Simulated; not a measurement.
**CH10Si2 (built from SMILES C[SiH3].[SiH4]): search for a transition state**

Aim: find the saddle point of a four-centre ligand exchange that is to form Si1–Si7, C2–H6 and break Si1–C2, H6–Si7, prove it by its vibrations, and relax downhill on both sides to see what it joins.

Program: an electronic-structure code, Gaussian basis. Level of theory: PBE0-D4, def2-SVP first, then def2-TZVP. These are calculated values, not measurements.

152 further runs of the same task are left out: 152 set aside as unsound or not needed.

## Step 1: Starting geometry

The guess: 13 atoms, charge 0, spin multiplicity 1.

Atoms are counted from 1 here; the program's logs count them from 0.

Bond lengths: Si1–H3 1.470 Å, Si1–H4 1.512 Å, Si1–H5 1.471 Å, C2–H8 1.085 Å, C2–H9 1.085 Å, C2–H10 1.082 Å, Si7–H11 1.472 Å, Si7–H12 1.470 Å, Si7–H13 1.468 Å. Angles: H3–Si1–H4 95.1°, H3–Si1–H5 157.4°, H4–Si1–H5 95.2°, H8–C2–H9 110.7°, H8–C2–H10 106.7°, H9–C2–H10 106.5°, H11–Si7–H12 105.0°, H11–Si7–H13 105.3°, H12–Si7–H13 106.1°.

Coordinates:

```mol
CH10Si2
  3D, bonds by distance, orders not assigned

 13  9  0  0  0  0  0  0  0  0999 V2000
   -0.7248    0.6543    0.7818 Si  0  0
    0.5754   -1.0706    1.1467 C   0  0
   -1.9151   -0.0682    0.3098 H   0  0
   -1.2845    0.9556    2.1542 H   0  0
    0.2941    1.7141    0.8179 H   0  0
    0.3390   -0.4295   -0.0466 H   0  0
    0.0691    0.4808   -1.8947 Si  0  0
    0.2601   -2.0545    0.8157 H   0  0
    1.6555   -0.9774    1.0977 H   0  0
    0.3067   -0.9930    2.1924 H   0  0
    0.1274   -0.7184   -2.7456 H   0  0
    1.3139    1.2094   -2.1789 H   0  0
   -1.0167    1.2975   -2.4503 H   0  0
  1  3  8  0
  1  4  8  0
  1  5  8  0
  2  8  8  0
  2  9  8  0
  2 10  8  0
  7 11  8  0
  7 12  8  0
  7 13  8  0
M  END
```

Distances that are to change: Si1–Si7 2.80 Å, C2–H6 1.38 Å, Si1–C2 2.19 Å, H6–Si7 2.08 Å.

## Step 2: Constrained relaxation of the guess

hold/in.yaml reads:

```yaml
crystal:
  periodic: [false, false, false]
  atoms:
    - {symbol: Si, position_ang: [-0.724800, 0.654300, 0.781800]}
    - {symbol: C, position_ang: [0.575400, -1.070600, 1.146700]}
    - {symbol: H, position_ang: [-1.915100, -0.068200, 0.309800]}
    - {symbol: H, position_ang: [-1.284500, 0.955600, 2.154200]}
    - {symbol: H, position_ang: [0.294100, 1.714100, 0.817900]}
    - {symbol: H, position_ang: [0.339000, -0.429500, -0.046600]}
    - {symbol: Si, position_ang: [0.069100, 0.480800, -1.894700]}
    - {symbol: H, position_ang: [0.260100, -2.054500, 0.815700]}
    - {symbol: H, position_ang: [1.655500, -0.977400, 1.097700]}
    - {symbol: H, position_ang: [0.306700, -0.993000, 2.192400]}
    - {symbol: H, position_ang: [0.127400, -0.718400, -2.745600]}
    - {symbol: H, position_ang: [1.313900, 1.209400, -2.178900]}
    - {symbol: H, position_ang: [-1.016700, 1.297500, -2.450300]}
basis:
  gaussian: {orbitals: def2-SVP}
hamiltonian: {xc: pbe0, dispersion: d4}
relax: {f_tol: 0.04, max_steps: 150, escape_saddle: false, constraints: [{distance: [0, 6]}, {distance: [1, 5]}, {distance: [0, 1]}, {distance: [5, 6]}]}
```

Started as:

```sh
dft run in.yaml --threads 4 --pin off --events-out ev --progress --plain --max-ram 9574MiB
```

Further steps of the session: Force constants to start from; Saddle search in the small basis; Saddle search in triple zeta; Checking the order of the point; Relaxing after a step of 0.30 Å one way along the mode; Relaxing after a step of 0.30 Å the other way along the mode.

Q: Predict the outcome of this session. Wanted: imaginary mode; barrier from the start side; barrier from the end side; energy of the step; pairs that change; zero-point energy at the saddle.

As calculated:

```
                       quantity                                                       value
                 imaginary mode                                                  1385i cm⁻¹
    barrier from the start side                                                311.0 kJ/mol
      barrier from the end side                                                326.9 kJ/mol
             energy of the step                                                -15.9 kJ/mol
              pairs that change  Si1–Si7 formed, C2–H6 formed, Si1–C2 broken, H6–Si7 broken
zero-point energy at the saddle                                                    2.471 eV
```

In words: One imaginary mode, 1385i cm⁻¹, makes this a first-order saddle. The two relaxations end on the structures that were planned. At PBE0-D4/def2-TZVP the electronic barrier is 311.0 kJ/mol, about 125 kT at 298 K, and the step runs 15.9 kJ/mol downhill. The barrier is thin enough for tunnelling; the leading (Wigner) term alone is a factor of 2.9 at 298 K. The ends are the nearest minima, not always the lowest complexes.

Cost: 160 of the runs behind this (inputs of 5 to 13 atoms) took 0.1 to 93 s of wall time each (median 1.4 s), on 4 threads of Arm Neoverse V2. For example: PBE0-D4/def2-SVP (5 runs, 13 atoms), 0.6 to 52 s each; PBE0-D4/def2-TZVP relaxation (4 runs, 5 to 8 atoms), 0.6 to 2.4 s each; PBE0-D4/def2-TZVP vibrational analysis (7 runs, 5 to 13 atoms), 1.1 to 93 s each; PBE0-D4/def2-TZVP (2 runs, 13 atoms), 61 to 63 s each. The times give a sense of scale, and aren't a controlled comparison. The hosts were shared with other jobs. The program was a development build.
